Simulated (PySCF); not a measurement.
# One shape, several levels: C3H9N (ethylmethylamine)

Wanted: a comparison of 3 runs (HF/STO-3G, HF/def2-SVP, HF/def2-TZVP) of C3H9N (ethylmethylamine). Input form: a Python script.

The results are computed with PySCF 2.14.0.

**1. The molecule**

C3H9N has 13 atoms, charge 0, and is taken as a singlet. As SMILES, `CCNC`. The coordinates come from a PBE0-D4/def2-TZVP relaxation. This is one conformer, not always the lowest.

Bond lengths: C1–C2 1.514 Å, C2–N3 1.447 Å, N3–C4 1.445 Å, C1–H5 1.092 Å, C1–H6 1.092 Å, C1–H7 1.094 Å, C2–H8 1.096 Å, C2–H9 1.106 Å, N3–H10 1.013 Å, C4–H11 1.092 Å, C4–H12 1.104 Å, C4–H13 1.094 Å. Some angles: C1–C2–N3 111.2°, C2–N3–C4 113.2°, C1–C2–H8 109.7°, C1–C2–H9 109.7°, N3–C2–H8 107.7°, N3–C2–H9 112.3°, C2–C1–H5 110.6°, C2–C1–H6 111.0°, C2–C1–H7 111.0°, C2–N3–H10 109.3°.

**2. The energy at HF/STO-3G (run 1)**

run.py

```python
# CCNC
from pyscf import gto

system = gto.M(
    atom='''
C     -0.841100     1.636300    -0.284600
C     -0.568700     0.234000     0.215500
N      0.611600    -0.324400    -0.408300
C      0.946300    -1.640400     0.084500
H     -0.957000     1.640800    -1.370200
H     -1.749700     2.042000     0.165000
H     -0.017500     2.310800    -0.030600
H     -1.415500    -0.417300    -0.030400
H     -0.497200     0.239000     1.319100
H      1.393500     0.304500    -0.270300
H      1.873400    -1.986200    -0.376800
H      1.064400    -1.693500     1.180500
H      0.157500    -2.345600    -0.193300
''',
    basis='sto-3g',
    max_memory=1860,
    verbose=3,
    spin=0,
)

mf = system.RHF()
mf.conv_tol = 1e-10
mf.kernel()
if not mf.converged:
    mf = mf.newton().run(mf.mo_coeff, mf.mo_occ)

energy = mf.e_tot
print('E = %.10f Eh' % energy)
```

Started as:

```sh
$ OMP_NUM_THREADS=1 python run.py
```

Output:

```text
converged SCF energy = -171.19070208728
E = -171.1907020873 Eh
```

It took 0.86 s on 1 thread of Arm Neoverse V1, shared host; peak memory 0.12 GiB.

**3. The energy at HF/def2-SVP (run 2)**

input.py

```python
from pyscf import gto

mol = gto.M(
    atom=[
    ('C', (-0.841100, 1.636300, -0.284600)),
    ('C', (-0.568700, 0.234000, 0.215500)),
    ('N', (0.611600, -0.324400, -0.408300)),
    ('C', (0.946300, -1.640400, 0.084500)),
    ('H', (-0.957000, 1.640800, -1.370200)),
    ('H', (-1.749700, 2.042000, 0.165000)),
    ('H', (-0.017500, 2.310800, -0.030600)),
    ('H', (-1.415500, -0.417300, -0.030400)),
    ('H', (-0.497200, 0.239000, 1.319100)),
    ('H', (1.393500, 0.304500, -0.270300)),
    ('H', (1.873400, -1.986200, -0.376800)),
    ('H', (1.064400, -1.693500, 1.180500)),
    ('H', (0.157500, -2.345600, -0.193300)),
],
    basis='def2-svp',
    spin=0,
    max_memory=1860,
    verbose=3,
)

mf = mol.RHF()
mf.conv_tol = 1e-10
mf.kernel()
if not mf.converged:
    mf = mf.newton().run(mf.mo_coeff, mf.mo_occ)

e_final = mf.e_tot
print('E = %.10f Eh' % e_final)
```

Started as:

```sh
$ OMP_NUM_THREADS=1 python input.py
```

Output:

```text
converged SCF energy = -173.15560449444
E = -173.1556044944 Eh
```

It took 2.4 s on 1 thread of Arm Neoverse V1, shared host; peak memory 0.22 GiB.

**4. The energy at HF/def2-TZVP (run 3)**

mol.xyz

```xyz
13
C3H9N
C     -0.841100     1.636300    -0.284600
C     -0.568700     0.234000     0.215500
N      0.611600    -0.324400    -0.408300
C      0.946300    -1.640400     0.084500
H     -0.957000     1.640800    -1.370200
H     -1.749700     2.042000     0.165000
H     -0.017500     2.310800    -0.030600
H     -1.415500    -0.417300    -0.030400
H     -0.497200     0.239000     1.319100
H      1.393500     0.304500    -0.270300
H      1.873400    -1.986200    -0.376800
H      1.064400    -1.693500     1.180500
H      0.157500    -2.345600    -0.193300
```

input.py

```python
from pyscf import gto, scf

mol = gto.Mole()
mol.atom = 'mol.xyz'
mol.spin = 0
mol.verbose = 3
mol.max_memory = 1860
mol.basis = 'def2-tzvp'
mol.build()

mf = scf.RHF(mol)
mf.conv_tol = 1e-10
mf.kernel()
if not mf.converged:
    mf = mf.newton().run(mf.mo_coeff, mf.mo_occ)

e_final = mf.e_tot
print('E = %.10f Eh' % e_final)
```

Started as:

```sh
$ OMP_NUM_THREADS=1 python input.py
```

Output:

```text
converged SCF energy = -173.345128893235
E = -173.3451288932 Eh
```

It took 14 s on 1 thread of Arm Neoverse V1, shared host; peak memory 1.1 GiB.

**5. Overview of the runs**

```tsv
run	level	energy (Eh)	dipole moment (D)	HOMO energy (eV)	LUMO energy (eV)	wall time
1	HF/STO-3G	-171.190702	1.14	-8.07	16.18	0.86 s
2	HF/def2-SVP	-173.155604	1.02	-9.90	4.84	2.4 s
3	HF/def2-TZVP	-173.345129	1.00	-9.95	3.76	14 s
```

**6. Results**

| quantity | value |
| --- | --- |
| run 3: total energy | -173.34513 Eh |
| run 3: dipole moment | 1.00 D |
| run 3: HOMO energy | -9.95 eV |
| run 3: LUMO energy | 3.76 eV |
| run 3: HOMO–LUMO gap | 13.72 eV |

**Reading.** The dipole moment (its size) runs from 1.00 D (HF/def2-TZVP) to 1.14 D (HF/STO-3G). The HOMO–LUMO gap runs from 13.72 eV (HF/def2-TZVP) to 24.26 eV (HF/STO-3G). In run 1 the basis is minimal, so the values are rough. All runs together took 17 s, the longest 14 s.
